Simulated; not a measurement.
in.yaml

```yaml
crystal:
  periodic: [false, false, false]
  atoms:
    - {symbol: Ge, position_ang: [-0.010505, 0.004052, 0.668083]}
    - {symbol: Al, position_ang: [-0.033237, -0.012090, -1.770532]}
    - {symbol: H, position_ang: [0.874770, -1.006158, -0.390848]}
    - {symbol: H, position_ang: [0.771994, 1.037782, -0.361047]}
basis:
  gaussian: {orbitals: cc-pVDZ}
magnetization: {spin_polarized: false, initial_magnetization: 1}
correlation: {method: ccsd_t, electrons: outside_noble_gas}
output: {forces: true}
```

```sh
$ dft run in.yaml --threads 1 --pin off --events-out ev --progress --plain --max-ram 2393MiB
```

The program prints:

```
595 factors; integrals over basis functions are off by at most 1.2e-3 eV
mean field evaluation 1: about -63085.2169 eV, gradient 7.2e0 eV
mean field evaluation 2: about -63085.2228 eV, gradient 7.2e0 eV
mean field evaluation 4: about -63085.6556 eV, gradient 1.3e0 eV
mean field evaluation 8: about -63085.6833 eV, gradient 2.2e-2 eV
mean field evaluation 16: about -63085.6495 eV, gradient 1.3e0 eV
mean field evaluation 32: about -63083.2790 eV, gradient 8.0e-2 eV
mean field evaluation 64: about -63083.2791 eV, gradient 4.1e-4 eV
mean field -63085.68333122 eV, -2318.3561014104 hartree, gradient 1.5e-6 eV, S^2 0.750000; 1 other end points of the search recorded, 0 dependent functions left out
determinant -63085.68333122 eV, -2318.3561014104 hartree, with singles and doubles -63090.60343129 eV, -2318.5369117530 hartree
determinant -63083.27911631 eV, -2318.2677481421 hartree, with singles and doubles -63088.39952931 eV, -2318.4559198492 hartree
19 core orbitals not correlated: weight in the atoms' cores, before any rotation towards them, 1.000 or more for the frozen orbitals, at most 0.000 for the correlated occupied ones
reference -63085.68333122 eV, -2318.3561014104 hartree; 5, 4 occupied and 31, 32 virtual orbitals, 595 factors
second order -3.91835247 eV of doubles, -0.07336242 eV of singles
cycle   1  -4.92004041 eV  change    6.0e-5 eV  update   1.8e-3
cycle   2  -4.92041882 eV  change   -3.8e-4 eV  update   1.3e-3
cycle   3  -4.92022845 eV  change    1.9e-4 eV  update   6.4e-4
cycle   4  -4.92026691 eV  change   -3.8e-5 eV  update   3.6e-4
cycle   5  -4.92064700 eV  change   -3.8e-4 eV  update   1.0e-4
cycle   6  -4.92072681 eV  change   -8.0e-5 eV  update   3.0e-5
cycle   7  -4.92072683 eV  change   -2.0e-8 eV  update   1.2e-5
cycle   8  -4.92071746 eV  change    9.4e-6 eV  update   3.7e-6
cycle   9  -4.92071723 eV  change    2.3e-7 eV  update   1.1e-6
cycle  10  -4.92071768 eV  change   -4.5e-7 eV  update   5.0e-7
perturbative correction -0.19304190 eV, -0.0070941589 hartree
the calculation of the forces begins
Total energy: -63090.79709080 eV, -2318.5440286087 hartree
Atom 0 at    -0.010505     0.004052     0.668083 Å, force     0.029129    -0.285524     0.468904 eV/Å
Atom 1 at    -0.033237    -0.012090    -1.770532 Å, force    -0.051773    -0.028206    -0.564904 eV/Å
Atom 2 at     0.874770    -1.006158    -0.390848 Å, force    -0.101998    -0.130510     0.175423 eV/Å
Atom 3 at     0.771994     1.037782    -0.361047 Å, force     0.124642     0.444240    -0.079423 eV/Å
Dipole moment:     0.035800     0.011125    -0.072901 e Å
```

Forces (eV/Å):
```
Ge   0.029 -0.286  0.469
Al  -0.052 -0.028 -0.565
H   -0.102 -0.131  0.175
H    0.125  0.444 -0.079
```

Ran on 1 thread of AMD EPYC 7B13, shared host: 6 s wall, 0.16 GiB peak host memory.
